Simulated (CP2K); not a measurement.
# Si2H6O (disiloxane) at Pade/SZV-MOLOPT-SR-GTH (core potential), part 2 of 2

CP2K 2026.2.

### 3 The distorted shape, same level

Contents of job.inp:

```
&FORCE_EVAL
  METHOD QS
  &DFT
    BASIS_SET_FILE_NAME BASIS_MOLOPT
    POTENTIAL_FILE_NAME GTH_POTENTIALS
    CHARGE 0
    MULTIPLICITY 1
    &QS
      METHOD GPW
      EPS_DEFAULT 1.0E-10
    &END QS
    &MGRID
      CUTOFF 400
      REL_CUTOFF 50
      NGRIDS 4
    &END MGRID
    &POISSON
      PERIODIC NONE
      POISSON_SOLVER MULTIPOLE
    &END POISSON
    &SCF
      SCF_GUESS ATOMIC
      EPS_SCF 1.0E-06
      MAX_SCF 100
      ADDED_MOS 5
      &DIAGONALIZATION
        ALGORITHM STANDARD
      &END DIAGONALIZATION
      &MIXING
        METHOD DIRECT_P_MIXING
        ALPHA 0.4
      &END MIXING
    &END SCF
    &XC
      &XC_FUNCTIONAL PADE
      &END XC_FUNCTIONAL
    &END XC
    &PRINT
      &MOMENTS
        PERIODIC F
        REFERENCE COM
        MAX_MOMENT 1
      &END MOMENTS
      &MO ON
        ENERGIES T
        OCCUPATION_NUMBERS T
        NDIGITS 6
        &EACH
          QS_SCF 0
        &END EACH
        ADD_LAST NUMERIC
      &END MO
      &HIRSHFELD OFF
      &END HIRSHFELD
    &END PRINT
  &END DFT
  &SUBSYS
    &CELL
      ABC [angstrom] 11.2 11.4 11.3
      PERIODIC NONE
    &END CELL
    &COORD
      Si     4.586024     6.991204     4.545576
      O      5.892236     5.885286     5.320834
      Si     6.242256     4.755486     6.447964
      H      3.509044     6.165124     3.939436
      H      5.235674     7.810964     3.494876
      H      3.990144     7.881304     5.576426
      H      7.690955     4.451166     6.366224
      H      5.457375     3.518697     6.194994
      H      5.914976     5.266427     7.805124
    &END COORD
    &KIND Si
      BASIS_SET SZV-MOLOPT-SR-GTH-q4
      POTENTIAL GTH-PADE-q4
    &END KIND
    &KIND O
      BASIS_SET SZV-MOLOPT-SR-GTH-q6
      POTENTIAL GTH-PADE-q6
    &END KIND
    &KIND H
      BASIS_SET SZV-MOLOPT-SR-GTH-q1
      POTENTIAL GTH-PADE-q1
    &END KIND
  &END SUBSYS
&END FORCE_EVAL

&GLOBAL
  PROJECT job
  RUN_TYPE ENERGY
  PRINT_LEVEL MEDIUM
&END GLOBAL
```

Started as:

```bash
$ OMP_NUM_THREADS=1 cp2k.psmp job.inp > job.out
```

Output:

```text
CP2K| version string:                                       CP2K version 2026.2
 CP2K| Input file name                                                   job.inp

 GLOBAL| Basis set file name                                        BASIS_MOLOPT
 GLOBAL| Potential file name                                      GTH_POTENTIALS
 GLOBAL| Coordinate file name                                      __STD_INPUT__
 GLOBAL| Method name                                                        CP2K
 GLOBAL| Project name                                                        job
 GLOBAL| Run type                                                         ENERGY
 GLOBAL| FFT library                                                       FFTW3
 GLOBAL| Diagonalization library                                       ScaLAPACK
 GLOBAL| Global print level                                               MEDIUM
 GLOBAL| Total number of message passing processes                             1
 GLOBAL| Number of threads for this process                                    1
 GLOBAL| CPU model name                                                  UNKNOWN

 CELL| Volume [angstrom^3]:                                          1442.784000
 CELL| Vector a [angstrom]:      11.200     0.000     0.000   |a| =    11.200000
 CELL| Vector b [angstrom]:       0.000    11.400     0.000   |b| =    11.400000
 CELL| Vector c [angstrom]:       0.000     0.000    11.300   |c| =    11.300000
 CELL| Angle (b,c), alpha [degree]:                                    90.000000
 CELL| Angle (a,c), beta  [degree]:                                    90.000000
 CELL| Angle (a,b), gamma [degree]:                                    90.000000
 CELL| Numerically orthorhombic:                                             YES
 CELL| Periodicity                                                          NONE

 GENERATE|  Preliminary Number of Bonds generated:                             0
 GENERATE|  Achieved consistency in connectivity generation.

 PW_GRID| Information for grid number                                          1
 PW_GRID| Cutoff [a.u.]                                                     24.5
 PW_GRID| spherical cutoff:                                                   NO
 PW_GRID|   Bounds   1              0      49                Points:          50
 PW_GRID|   Bounds   2              0      49                Points:          50
 PW_GRID|   Bounds   3              0      49                Points:          50
 PW_GRID| Volume element (a.u.^3)  0.7789E-01     Volume (a.u.^3)      9736.3892
 PW_GRID| Grid span                                                    HALFSPACE

 DFT| Spin restricted Kohn-Sham (RKS) calculation                            RKS
 DFT| Multiplicity                                                             1
 DFT| Number of spin states                                                    1
 DFT| Charge                                                                   0
 DFT| Self-interaction correction (SIC)                                       NO
 DFT| Cutoffs: density                                              1.000000E-10
 DFT|          gradient                                             1.000000E-10
 DFT|          tau                                                  1.000000E-10
 DFT|          cutoff_smoothing_range                               0.000000E+00
 DFT| XC density smoothing                                                  NONE
 DFT| XC derivatives                                                          PW

 FUNCTIONAL| PADE:

 QS| Method:                                                                 GPW
 QS| Density plane wave grid type                        NON-SPHERICAL FULLSPACE
 QS| Number of grid levels:                                                    4
 QS| Density cutoff [a.u.]:                                                200.0
 QS| Multi grid cutoff [a.u.]: 1) grid level                               200.0
 QS|                           2) grid level                                66.7
 QS|                           3) grid level                                22.2
 QS|                           4) grid level                                 7.4
 QS| Grid level progression factor:                                          3.0
 QS| Relative density cutoff [a.u.]:                                        25.0
 QS| Interaction thresholds: eps_pgf_orb:                                1.0E-05
 QS|                         eps_filter_matrix:                          0.0E+00
 QS|                         eps_core_charge:                            1.0E-12
 QS|                         eps_rho_gspace:                             1.0E-10
 QS|                         eps_rho_rspace:                             1.0E-10
 QS|                         eps_gvg_rspace:                             1.0E-05
 QS|                         eps_ppl:                                    1.0E-02
 QS|                         eps_ppnl:                                   1.0E-07

 ATOMIC KIND INFORMATION

  1. Atomic kind: Si                                    Number of atoms:       2

     Orbital Basis Set                                      SZV-MOLOPT-SR-GTH-q4

       Number of orbital shell sets:                                           1
       Number of orbital shells:                                               2
       Number of primitive Cartesian functions:                                4
[... 123 lines left out ...]
 Number of orbital functions:                                                 18
 Number of independent orbital functions:                                     18

 SCF WAVEFUNCTION OPTIMIZATION

  Step     Update method      Time    Convergence         Total energy    Change
  ------------------------------------------------------------------------------
  Decoupling Energy:                                               0.0000036957
     1 P_Mix/Diag. 0.40E+00    0.4     1.16048287       -26.3637813685 -2.64E+01
  Decoupling Energy:                                               0.0000555935
     2 P_Mix/Diag. 0.40E+00    0.5     0.70668169       -26.7028431959 -3.39E-01
  Decoupling Energy:                                               0.0000578685
     3 P_Mix/Diag. 0.40E+00    0.5     0.40881484       -26.8998389315 -1.97E-01
  Decoupling Energy:                                               0.0000621494
     4 P_Mix/Diag. 0.40E+00    0.5     0.23954637       -27.0166707822 -1.17E-01
  Decoupling Energy:                                               0.0000652449
     5 P_Mix/Diag. 0.40E+00    0.5     0.14136646       -27.0863457992 -6.97E-02
  Decoupling Energy:                                               0.0000673826
     6 P_Mix/Diag. 0.40E+00    0.5     0.08379519       -27.1280141442 -4.17E-02
  Decoupling Energy:                                               0.0000687452
     7 DIIS/Diag.  0.41E-03    0.5     0.04933743       -27.1529700874 -2.50E-02
  Decoupling Energy:                                               0.0000708824
     8 DIIS/Diag.  0.52E-04    0.5     0.00008562       -27.1903467745 -3.74E-02
  Decoupling Energy:                                               0.0000708769
     9 DIIS/Diag.  0.13E-04    0.5     0.00003926       -27.1903467898 -1.53E-08
  Decoupling Energy:                                               0.0000708656
    10 DIIS/Diag.  0.12E-04    0.5     0.00001409       -27.1903467903 -5.58E-10
  Decoupling Energy:                                               0.0000708737
    11 DIIS/Diag.  0.13E-05    0.5     0.00000166       -27.1903467906 -2.99E-10
  Decoupling Energy:                                               0.0000708730
    12 DIIS/Diag.  0.15E-06    0.5     0.00000024       -27.1903467906 -3.26E-12

  *** SCF run converged in    12 steps ***

  Electronic density on regular grids:        -20.0000000003       -0.0000000003
  Core density on regular grids:               19.9999999979       -0.0000000021
  Total charge density on r-space grids:       -0.0000000023
  Total charge density g-space grids:          -0.0000000023

  Overlap energy of the core charge distribution:               0.00000006193464
  Self energy of the core charge distribution:                -69.99077123767445
  Core Hamiltonian energy:                                     19.63367903167627
  Hartree energy:                                              31.02516925770019
  Exchange-correlation energy:                                 -7.85842390425769

  Total energy:                                               -27.19034679062104

 MO| EIGENVALUES AND OCCUPATION NUMBERS
 MO|
 MO|  Index      Eigenvalue [a.u.]        Eigenvalue [eV]             Occupation
 MO|      1              -0.808545             -22.001625               2.000000
 MO|      2              -0.519106             -14.125585               2.000000
 MO|      3              -0.463862             -12.622316               2.000000
[... 11 lines of this table left out ...]
 MO|     15               0.232539               6.327718               0.000000
 MO| Sum:                                                              20.000000
 MO| E(Fermi):           -0.175992 a.u.         -4.788989 eV
 MO| Band gap:            0.197449 a.u.          5.372853 eV

 !-----------------------------------------------------------------------------!
                     Mulliken Population Analysis

 #  Atom  Element  Kind  Atomic population                           Net charge
       1     Si       1          3.851994                              0.148006
       2     O        2          6.757866                             -0.757866
       3     Si       1          3.773026                              0.226974
[... 5 lines of this table left out ...]
       9     H        3          0.951048                              0.048952
 # Total charge                             20.000000                 -0.000000

 !-----------------------------------------------------------------------------!

 ELECTRIC/MAGNETIC MOMENTS
  Reference Point [Bohr]             10.39932405     11.10006445     10.32903784
  Charges
    Electronic=    -20.00000000    Core=    20.00000000    Total=     0.00000000
  Dipoles are based on the traditional operator.
  Dipole moment [Debye]
    X= -0.1336982E+01 Y=  0.3834638E+00 Z=  0.3636228E-01  Total=      1.3913622

 ENERGY| Total FORCE_EVAL ( QS ) energy [hartree]            -27.190346790621042

 MEMORY| Estimated peak process memory [MiB]                                 913

 -------------------------------------------------------------------------------
 ----                             MULTIGRID INFO                            ----
 -------------------------------------------------------------------------------
 count for grid        1:           1356          cutoff [a.u.]          200.00
 count for grid        2:            798          cutoff [a.u.]           66.67
 count for grid        3:            699          cutoff [a.u.]           22.22
 count for grid        4:            160          cutoff [a.u.]            7.41
 total gridlevel count  :           3013

 -------------------------------------------------------------------------------
 -                                                                             -
 -                                T I M I N G                                  -
 -                                                                             -
 -------------------------------------------------------------------------------
 SUBROUTINE                       CALLS  ASD         SELF TIME        TOTAL TIME
                                MAXIMUM       AVERAGE  MAXIMUM  AVERAGE  MAXIMUM
 CP2K                                 1  1.0    0.088    0.088    7.117    7.117
 qs_energies                          1  2.0    0.000    0.000    6.596    6.596
 scf_env_do_scf                       1  3.0    0.000    0.000    6.190    6.190
 scf_env_do_scf_inner_loop           12  4.0    0.001    0.001    6.190    6.190
 fft_wrap_pw1pw2                    126  9.2    0.002    0.002    4.686    4.686
 fft_wrap_pw1pw2_200                 51  9.9    0.568    0.568    4.376    4.376
 qs_ks_update_qs_env                 12  5.0    0.000    0.000    3.676    3.676
 rebuild_ks_matrix                   12  6.0    0.000    0.000    3.675    3.675
 qs_ks_build_kohn_sham_matrix        12  7.0    0.001    0.001    3.675    3.675
 qs_rho_update_rho_low               13  5.0    0.000    0.000    2.749    2.749
 calculate_rho_elec                  13  6.0    0.099    0.099    2.749    2.749
 density_rs2pw                       13  7.0    0.001    0.001    2.505    2.505
 fft3d_s                            127 11.1    2.483    2.483    2.489    2.489
 sum_up_and_integrate                12  8.0    0.000    0.000    1.581    1.581
 integrate_v_rspace                  12  9.0    0.000    0.000    1.554    1.554
 -------------------------------------------------------------------------------

 -------------------------------------------------------------------------------
```

Wall time 7.5 s (1 thread of Arm Neoverse V2, shared host); peak memory 0.93 GiB.

### 4 What came out

The summary covers parts 1 to 2.

At Pade/SZV-MOLOPT-SR-GTH (core potential):

| quantity | value |
| --- | --- |
| first shape: total energy | -27.19734 Eh |
| first shape: dipole moment | 0.96 D |
| first shape: HOMO energy | -5.37 eV |
| first shape: LUMO energy | 2.34 eV |
| first shape: HOMO–LUMO gap | 7.71 eV |
| distorted shape: total energy | -27.19035 Eh |
| distorted shape: dipole moment | 1.39 D |
| distorted shape: HOMO energy | -4.79 eV |
| distorted shape: LUMO energy | 0.58 eV |
| distorted shape: HOMO–LUMO gap | 5.37 eV |
| energy change with the Si1–O2 bond stretched from 1.634 to 1.879 Å | 0.190 eV |

**Reading.** With the Si1–O2 bond stretched from 1.634 to 1.879 Å the energy rises by 0.19 eV (4.4 kcal/mol). The first shape isn't relaxed at this level, so the change isn't measured from a minimum. The minimal basis adds a large error of its own.
